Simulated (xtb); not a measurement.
xtb input (GFN2-xTB):

```bash
xtb mol.xyz --gfn 2 --ohess tight --chrg 1 --uhf 1
```
mol.xyz:
```
7

C     -0.91479799    -0.06347102    -0.08988482
C      0.50841167     0.07233742     0.04431901
C      1.66053008     0.12376595     0.18503298
H     -1.15719646    -0.99061315    -0.76286686
H     -1.31339312     0.82434145    -0.62877074
H     -1.39604474    -0.22172333     0.87672004
H      2.69081709     0.30004129     0.33582818
```

End of the output:

```
    mode    ω/cm⁻¹     T·S(HO)/kcal·mol⁻¹    T·S(FR)/kcal·mol⁻¹   T·S(vib)
   ------------------------------------------------------------------------
   ------------------------------------------------------------------------

   temp. (K)  partition function   enthalpy   heat capacity  entropy
                                   cal/mol     cal/K/mol   cal/K/mol   J/K/mol
 298.15  VIB   2.03                  966.510      8.768      4.646
         ROT  0.262E+04              888.752      2.981     18.620
         INT  0.530E+04             1855.263     11.749     23.266
         TR   0.245E+27             1481.254      4.968     36.975
         TOT                        3336.5166    16.7174    60.2409   252.0478

       T/K    H(0)-H(T)+PV         H(T)/Eh          T*S/Eh         G(T)/Eh
   ------------------------------------------------------------------------
    298.15    0.531708E-02    0.534225E-01    0.286224E-01    0.248001E-01
   ------------------------------------------------------------------------

         :::::::::::::::::::::::::::::::::::::::::::::::::::::
         ::                  THERMODYNAMIC                  ::
         :::::::::::::::::::::::::::::::::::::::::::::::::::::
         :: total free energy          -7.815444079142 Eh   ::
         ::.................................................::
         :: total energy               -7.840244184846 Eh   ::
         :: zero point energy           0.048105410074 Eh   ::
         :: G(RRHO) w/o ZPVE           -0.023305304370 Eh   ::
         :: G(RRHO) contrib.            0.024800105704 Eh   ::
         :::::::::::::::::::::::::::::::::::::::::::::::::::::

optimized geometry written to: xtbopt.xyz

           -------------------------------------------------
          | TOTAL ENERGY               -7.840244184846 Eh   |
          | TOTAL ENTHALPY             -7.786821697127 Eh   |
          | TOTAL FREE ENERGY          -7.815444079142 Eh   |
          | GRADIENT NORM               0.000136581109 Eh/α |
          | HOMO-LUMO GAP               6.361252078932 eV   |
           -------------------------------------------------

------------------------------------------------------------------------
------------------------------------------------------------------------
 total:
 SCF:
Note: The following floating-point exceptions are signalling: IEEE_UNDERFLOW_FLAG IEEE_DENORMAL
normal termination of xtb
 ANC optimizer:
 analytical hessian:
```
